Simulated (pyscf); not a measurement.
7 silicon, germanium or tin steps of one kind (1,1-elimination, closed-shell): barrier in kcal/mol, from the separated reactants or the lowest minimum found. Structures and frequencies: ωB97X-D3(BJ)/def2-SVP in PySCF. Functionals in def2-TZVP; the last column is ωB97M-D3(BJ)/def2-TZVP. Rows were drawn at random from the steps of this kind and element class whose saddle was verified and whose references are stable.

| step | PBE | PBE0-D3(BJ) | M06-2X | ωB97M-D3(BJ) |
|---|---|---|---|---|
| H₂P–GeH₃ → H₂P–GeH: [singlet] + H₂ | 45.6 | 50.9 | 53.6 | 53.2 |
| HO–GeH₃ → HO–GeH: [singlet] + H₂ | 51.2 | 57.4 | 61.2 | 60.0 |
| O=GeH₂ -> O=Ge: [singlet] + H₂ | 60.1 | 66.9 | 71.2 | 70.0 |
| F–CH(F)–O–SiH₃ -> HO–SiH₃ + F–C:–F [singlet] | 72.6 | 82.3 | 87.4 | 82.6 |
| F–GeH₃ -> F–GeH: [singlet] + H₂ | 52.8 | 59.3 | 63.5 | 62.1 |
| F–SiH₃ -> F–SiH: [singlet] + H₂ | 59.8 | 66.2 | 70.9 | 69.3 |
| Cl–GeH₃ -> Cl–GeH: [singlet] + H₂ | 50.6 | 56.8 | 60.7 | 59.5 |

Differences from the last column (kcal/mol): PBE: mean -9.1, median -9.3, mean size 9.1, lower in 7 of 7; PBE0-D3(BJ): mean -2.4, median -2.7, mean size 2.4, lower in 7 of 7; M06-2X: mean +1.7, median +1.3, mean size 1.7, lower in 0 of 7. PBE is closest for row 1 (7.6 kcal/mol apart) and farthest for row 4 (10.0 kcal/mol). PBE, r²SCAN and M06-2X carry no added dispersion term. The last column is a level with limits of its own. Each barrier is that of the saddle found. Elements up to Kr have no core potential and no relativistic terms here.
